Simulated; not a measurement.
`CCCF` → `CCF` + `[CH2]` (triplet) at 500 K and 1 bar (formal loss of a carbene).

Computed with an electronic-structure code on PBE0-D4/def2-TZVP structures; ΔE is electronic, products minus reactants. CCSD(T)/CBS adds triple-zeta CCSD(T) − MP2 to the extrapolated MP2 energy (def2 sets, frozen cores). This one scheme is used for every species. Triplets are unrestricted, without spin–orbit coupling. Each species was taken in one conformer, which may not be the lowest.

| species | CCSD(T)/CBS energy (Eh) | H − E (kJ/mol) | S (J/(mol·K)) |
| --- | --- | --- | --- |
| `CCCF` | -218.16231 | 289.4 | 344.1 |
| `CCF` | -178.90141 | 205.5 | 299.6 |
| `[CH2]` (triplet) | -39.09499 | 62.7 | 213.9 |

H − E and S are ideal-gas, rigid-rotor, harmonic terms from PBE0-D4/def2-TZVP, for one conformer and one mirror image of each species, with the whole ground term of open shells counted as degenerate. 1 Eh = 2625.50 kJ/mol, R = 8.31446 J/(mol·K).

Task: By hand: ΔE, ΔH, ΔS and ΔG.

Result: ΔE = (-178.90141) + (-39.09499) − (-218.16231) = 0.16591 Eh = 435.6 kJ/mol. Δ(H − E) = 205.5 + 62.7 − 289.4 = -21.2, so ΔH = 414.4 kJ/mol. ΔS = 299.6 + 213.9 − 344.1 = 169.4 J/(mol·K). ΔG = 414.4 − 500 × (169.4)/1000 = 329.7 kJ/mol.

Task: By hand: the equilibrium constant, and the temperature at which ΔG would vanish if ΔH and ΔS stayed fixed.

Result: log₁₀ K = −ΔG/(RT ln 10) = -34.4. ΔG = 0 at ΔH/ΔS = 2446 K.

The number of gas molecules changes by +1, which sets the sign of ΔS. A doubt of 5 kJ/mol in ΔE shifts log₁₀ K by 0.5 here. Other conformers and mirror images would add mixing entropy, several J/(mol·K) or more a flexible species. A triplet takes part, so the spin changes. These are equilibria of isolated gas molecules and say nothing of rates. Largest T1 diagnostic: 0.011 (customary marks: 0.02 for closed shells, 0.045 for open ones).

Wall times of runs on species here (3 to 11 atoms): PBE0-D4/def2-TZVP relaxation (3 runs), 2.4 to 10 s each; PBE0-D4/def2-TZVP vibrational analysis (3 runs), 1.9 to 71 s each. They ran on 2 to 4 threads of AMD EPYC 7R13 or Intel Xeon Platinum 8175M (where recorded). Some hosts were shared with other jobs. The program was a development build.
